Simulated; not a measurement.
**Band gap of Na₄MgGe₂Se₆ (C2, No. 5; structure not from a measured cell) at several levels of theory**

No measured value is used here.

```
level (code)              value (eV)
-------------------  ---------------
LDA         1.83 (indirect)
PBEsol+SOC  1.83 (indirect)
HSE06                     ?
PBE0        3.49 (indirect)
```

**Question.** Some entries are withheld; supply them.

**Answer.** 
- HSE06, value (eV): 2.81 (indirect)

Computed values are for a static lattice. Levels without +SOC have no spin–orbit coupling; where heavier elements are present it shifts gaps, mostly down, and can invert bands.  Values are at the PBEsol cell. Cutoffs and k meshes differ between the levels. The program's density-functional and Hartree–Fock values are scalar-relativistic unless marked +SOC, with PAW data made under PBE.
